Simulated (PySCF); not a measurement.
**Dipole moment and polarisability of 1-chloro-2,2-dimethylpropane**

1-chloro-2,2-dimethylpropane, C5H11Cl.
Numbering: `[CH3:1][C:2]([CH3:3])([CH3:4])[CH2:5][Cl:6]` (hydrogens: H7, H8, H9 on C1; H10, H11, H12 on C3; H13, H14, H15 on C4; H16, H17 on C5)

Geometry (GFN2-xTB, Å), atoms numbered from 1 in this order:
```xyz
17
C5H11Cl angstrom
C     -0.4137   -1.5015    0.0879
C     -0.0062   -0.0278   -0.0142
C     -0.9979    0.7158   -0.9102
C      1.4052    0.0724   -0.5944
C     -0.0360    0.5569    1.4006
Cl     0.4200    2.2795    1.4388
H     -0.4059   -1.9562   -0.8994
H      0.2765   -2.0511    0.7240
H     -1.4149   -1.5985    0.5014
H     -0.7322    1.7672   -0.9827
H     -0.9930    0.2898   -1.9103
H     -2.0065    0.6407   -0.5091
H      1.7172    1.1113   -0.6607
H      1.4334   -0.3594   -1.5918
H      2.1158   -0.4618    0.0331
H     -1.0380    0.4956    1.8262
H      0.6694    0.0388    2.0508
```

Level: CAM-B3LYP/def2-SVPD (PySCF), static field, nuclei fixed, core orbitals frozen in the response. The polarisability tensor in these axes (au):

```
x   70.93  2.42  0.95
y    2.42 81.65  4.51
z    0.95  4.51 72.38
```

**Question.** Give the principal values, the mean and the anisotropy Δα = √{½[(α1 − α2)² + (α2 − α3)² + (α1 − α3)²]}.

**Answer.** Principal values 70.41, 70.55 and 84.00 au; mean 74.99 au = 11.11 Å³ = 12.36 × 10⁻⁴⁰ C²·m²/J; Δα = 13.52 au (18 % of the mean).

**Question.** What is the dipole moment, and where does it point?

**Answer.** (-0.47, -1.96, -0.41) D, 2.06 D in size, pointing from the negative to the positive side. Measured along this direction, the outermost atoms are Cl6 at the negative end and H7 at the positive end.

**Question.** Find the Langevin capture rate constant for O2+ (31.990 u) meeting this molecule (106.055 u), k = 2.342 × 10⁻⁹ cm³/s × √(α in Å³ / reduced mass in u).

**Answer.** The reduced mass is 24.58 u, so k = 1.57 × 10⁻⁹ cm³/s. The formula leaves out the permanent dipole, which adds to the capture rate.

**Question.** What would n − 1 = 2πNα be for an ideal gas of these molecules at 400 K and 1 atm, electronic part alone?

**Answer.** N = p/kT = 1.8347 × 10¹⁹ cm⁻³, so n − 1 = 2π × N × 11.11 × 10⁻²⁴ cm³ = 1281 × 10⁻⁶ at long wavelengths, for an ideal gas.

**Question.** Rayleigh depolarisation ratio (linearly polarised light, static tensor)?

**Answer.** ρ = 3Δα²/(45ᾱ² + 4Δα²) = 548.7/(253038 + 731.6) = 0.00216.

**Question.** What are the principal values of the traceless quadrupole moment, Θ = ½Σq(3rr − r²1), about the centre of nuclear charge?

**Answer.** -4.24, 1.19, 3.05 D·Å. The values depend on the origin, since the dipole doesn't vanish. The electronic extent ⟨r²⟩ about the same centre is 832 bohr², a root-mean-square distance of 2.00 Å for the 58 electrons.

**Question.** Form Σ f/ω² (atomic units) for the 8 lowest TDDFT singlets, given as eV and f, and set it beside the mean polarisability, which is this sum over all singlets: 7.47, 0.0046; 7.52, 0.0065; 8.13, 0.0061; 8.16, 0.0201; 9.05, 0.0023; 9.07, 0.0393; 9.07, 0.0158; 9.10, 0.0460.

**Answer.** They add up to 1.37 au, 1.8 % of the 74.99 au; the largest single term is 0.41 au, from the state at 9.10 eV. Terms in order: 0.06, 0.08, 0.07, 0.22, 0.02, 0.35, 0.14, 0.41 au. Higher excitations give the rest. The strengths listed sum to 0.141.

Isolated species at its GFN2-xTB geometry, gas phase.

These values come from a run that also computed excited states. On an x86-64 server with one thread, no GPU (shared host), this took 39 s wall.
